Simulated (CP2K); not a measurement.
**C2HCl2 (SMILES [CH]=C(Cl)Cl) at MNDOD**

Aim: the vertical electron affinity of C2HCl2 at MNDOD, from 2 runs. 

The results are computed with CP2K 2026.2.

4 further runs of the same task are left out: 1 that didn't finish, 3 set aside as unsound or not needed.

### Step 1. Starting point

C2HCl2: 5 atoms, total charge 0, spin state doublet. SMILES: `[CH]=C(Cl)Cl`. The shape is that of a GFN2-xTB optimisation.

Bond lengths: C1–C2 1.276 Å, C2–Cl3 1.716 Å, C2–Cl4 1.799 Å, C1–H5 1.057 Å. Angles: C1–C2–Cl3 126.8°, C1–C2–Cl4 121.6°, Cl3–C2–Cl4 111.6°, C2–C1–H5 146.9°.

### Step 2. Energy and gradient at MNDOD

calc.inp

```
&FORCE_EVAL
    METHOD Quickstep
    &DFT
        MULTIPLICITY 2
        UKS T
        ! Quickstep
        &QS
            METHOD MNDOD
            EPS_DEFAULT 1.0E-10
            &SE
                &COULOMB
                    CUTOFF [angstrom] 50
                    RC_RANGE [angstrom] 0
                &END COULOMB
                &EXCHANGE
                    CUTOFF [angstrom] 50
                    RC_RANGE [angstrom] 0
                &END EXCHANGE
            &END SE
        &END QS
        &POISSON
            PERIODIC NONE
            POISSON_SOLVER ANALYTIC
        &END POISSON
        ! SCF settings
        &SCF
            SCF_GUESS ATOMIC
            EPS_SCF 1.0E-06
            MAX_SCF 80
            ADDED_MOS 4
            &DIAGONALIZATION
                ALGORITHM STANDARD
            &END DIAGONALIZATION
            &MIXING
                METHOD DIRECT_P_MIXING
                ALPHA 0.4
            &END MIXING
        &END SCF
        ! extra output
        &PRINT
            &MOMENTS
                PERIODIC F
                REFERENCE COM
                MAX_MOMENT 1
            &END MOMENTS
            &MO ON
                ENERGIES T
                OCCUPATION_NUMBERS T
                NDIGITS 6
                &EACH
                    QS_SCF 0
                &END EACH
                ADD_LAST NUMERIC
            &END MO
            &HIRSHFELD OFF
            &END HIRSHFELD
        &END PRINT
    &END DFT
    ! atoms, cell and kinds
    &SUBSYS
        ! vacuum box
        &CELL
            ABC 10.4 11.2 9.7
            PERIODIC NONE
        &END CELL
        &COORD
            C      4.975350     6.348525     4.980050
            C      5.138050     5.083555     4.932370
            Cl     6.387100     4.179885     5.685820
            Cl     4.012900     4.021995     4.014180
            H      4.392700     7.178005     4.680430
        &END COORD
    &END SUBSYS
    ! extra output
    &PRINT
        &FORCES ON
        &END FORCES
    &END PRINT
&END FORCE_EVAL

&GLOBAL
    PROJECT calc
    RUN_TYPE ENERGY_FORCE
    PRINT_LEVEL MEDIUM
&END GLOBAL
```

Command:

```bash
OMP_NUM_THREADS=1 cp2k.psmp -i calc.inp -o calc.out
```

Log:

```text
CP2K| version string:                                       CP2K version 2026.2
[...]
 GLOBAL| Method name                                                        CP2K
[...]
 GLOBAL| Run type                                                   ENERGY_FORCE
[...]
                             - Atoms:                                          5
[...]
                             - Spherical basis functions:                     27
[...]
 Number of electrons:                                                         12
[...]
     1 P_Mix/Diag. 0.40E+00    0.0     0.43256830       -25.5427709729 -2.55E+01
[...]
    20 DIIS/Diag.  0.34E-06    0.0     0.00000061       -29.2878678391 -7.34E-12
  *** SCF run converged in    20 steps ***
  Core-core repulsion energy [eV]:                           1167.07296728587608
  Core Hamiltonian energy [eV]:                             -1295.01938243307677
  Two-electron integral energy [eV]:                        -1338.03399792365940
  Electronic energy [eV]:                                   -1964.03638139490636
  Total energy [eV]:                                         -796.96341410903040
  Atomic reference energy [eV]:                               799.09909573734535
  Heat of formation [kcal/mol]:                                49.24999224553198
[...]
 SE_DIPOLE| Moment [Debye]          0.29958650      -1.50706223       0.01638548
 SE_DIPOLE| Derivative [a.u.]       0.00000000       0.00000000       0.00000000
 ENERGY| Total FORCE_EVAL ( QS ) energy [hartree]            -29.287867839072270
 FORCES| Atomic forces [hartree/bohr]
 FORCES|   Atom     x               y               z               |f|
 FORCES|      1 -2.07339970E-02  5.82584487E-02 -6.99166521E-03   6.22320565E-02
 FORCES|      2 -6.69834403E-03 -8.27806012E-02 -1.52386084E-02   8.44376156E-02
 FORCES|      3  5.13866746E-03 -2.15815947E-03  3.31149986E-03   6.48302298E-03
 FORCES|      4  1.73275068E-02  1.79145394E-02  1.43514563E-02   2.87599985E-02
 FORCES|      5  4.96616677E-03  8.76577248E-03  4.56731748E-03   1.10617344E-02
 FORCES| Sum    -1.11022302E-16 -2.22044605E-16 -2.91433544E-16
 FORCES| Total atomic force                                       3.82835825E-16
[...]
```

Run time: 0.91 s. Hardware: 1 thread of Intel Xeon 6975P-C (Granite Rapids), shared host; peak memory 0.19 GiB.

### Step 3. The singlet anion, same level

calc.inp

```
&global
  project_name calc
  run_type ENERGY_FORCE
  print_level MEDIUM
&end global

&force_eval
  method QUICKSTEP
  &dft
    charge -1
    ! Quickstep
    &qs
      method MNDOD
      eps_default 1.0E-10
      &se
        &coulomb
          cutoff [angstrom] 50
          rc_range [angstrom] 0
        &end coulomb
        &exchange
          cutoff [angstrom] 50
          rc_range [angstrom] 0
        &end exchange
      &end se
    &end qs
    &poisson
      periodic NONE
      poisson_solver ANALYTIC
    &end poisson
    ! self-consistent field
    &scf
      scf_guess ATOMIC
      eps_scf 1.0E-06
      max_scf 80
      added_mos 8
      &diagonalization
        algorithm STANDARD
      &end diagonalization
      &mixing
        method DIRECT_P_MIXING
        alpha 0.4
      &end mixing
    &end scf
    &print
      &moments
        periodic F
        reference COM
        max_moment 1
      &end moments
      &mo ON
        energies T
        occupation_numbers T
        ndigits 6
        &each
          qs_scf 0
        &end each
        add_last NUMERIC
      &end mo
      &hirshfeld OFF
      &end hirshfeld
    &end print
  &end dft
  ! atoms, cell and kinds
  &subsys
    &cell
      abc 10.4 11.2 9.7
      periodic NONE
    &end cell
    &coord
      C      4.975350     6.348525     4.980050
      C      5.138050     5.083555     4.932370
      Cl     6.387100     4.179885     5.685820
      Cl     4.012900     4.021995     4.014180
      H      4.392700     7.178005     4.680430
    &end coord
  &end subsys
  &print
    &forces ON
    &end forces
  &end print
&end force_eval
```

Command:

```bash
OMP_NUM_THREADS=1 cp2k.psmp calc.inp > calc.out
```

Log:

```text
CP2K| version string:                                       CP2K version 2026.2
[...]
 GLOBAL| Method name                                                        CP2K
[...]
 GLOBAL| Run type                                                   ENERGY_FORCE
[...]
                             - Atoms:                                          5
[...]
                             - Spherical basis functions:                     27
[...]
 Number of electrons:                                                         24
[...]
     1 P_Mix/Diag. 0.40E+00    0.0     0.82619204       -25.3990787646 -2.54E+01
[...]
    18 DIIS/Diag.  0.13E-06    0.0     0.00000049       -29.3403059848 -1.18E-11
  *** SCF run converged in    18 steps ***
  Core-core repulsion energy [eV]:                           1167.07296728587608
  Core Hamiltonian energy [eV]:                             -1341.53744326835863
  Two-electron integral energy [eV]:                        -1247.85170527956984
  Electronic energy [eV]:                                   -1965.46329590814344
  Total energy [eV]:                                         -798.39032862226759
  Atomic reference energy [eV]:                               799.09909573734535
  Heat of formation [kcal/mol]:                                16.34455925390333
[...]
 SE_DIPOLE| Moment [Debye]         -0.39047881       2.31003898       0.02263793
 SE_DIPOLE| Derivative [a.u.]       0.00000000       0.00000000       0.00000000
 ENERGY| Total FORCE_EVAL ( QS ) energy [hartree]            -29.340305984839326
 FORCES| Atomic forces [hartree/bohr]
 FORCES|   Atom     x               y               z               |f|
 FORCES|      1  1.34461898E-03 -2.55452184E-04  9.28288541E-04   1.65377618E-03
 FORCES|      2 -1.25050791E-02  4.11511139E-02 -3.48970457E-03   4.31505413E-02
 FORCES|      3  1.65316900E-02 -1.86674560E-02  9.12620256E-03   2.65529332E-02
 FORCES|      4 -8.23047836E-03 -2.15762690E-02 -8.46658192E-03   2.45959177E-02
 FORCES|      5  2.85924842E-03 -6.51936660E-04  1.90179540E-03   3.49530380E-03
 FORCES| Sum     5.55111512E-17  7.77156117E-16 -1.80411242E-16
 FORCES| Total atomic force                                       7.99750795E-16
[...]
```

It took 0.99 s on 1 thread of Intel Xeon 6975P-C (Granite Rapids), shared host; peak memory 0.19 GiB.

### Step 4. Outcome

Level: MNDOD.

```
                                                 quantity          value
                             doublet C2HCl2: total energy   -29.28787 Eh
                            doublet C2HCl2: dipole moment         1.54 D
       doublet C2HCl2: HOMO energy (highest over α and β)      -10.03 eV
        doublet C2HCl2: LUMO energy (lowest over α and β)       -0.82 eV
doublet C2HCl2: heat of formation at this unrelaxed shape  49.2 kcal/mol
                 doublet C2HCl2: largest force on an atom     4.342 eV/Å
                              singlet anion: total energy   -29.34031 Eh
                               singlet anion: HOMO energy       -2.25 eV
                               singlet anion: LUMO energy        6.69 eV
                             singlet anion: HOMO–LUMO gap        8.94 eV
 singlet anion: heat of formation at this unrelaxed shape  16.3 kcal/mol
                  singlet anion: largest force on an atom     2.219 eV/Å
        vertical electron affinity (to the singlet anion)       1.427 eV
```

**Reading.** At fixed nuclei the extra electron is bound by 1.43 eV (138 kJ/mol). The largest force (doublet C2HCl2) is 4.34 eV/Å: the shape isn't a stationary point for this species at this level. A minimal valence basis can't be trusted even for the sign of an electron affinity.
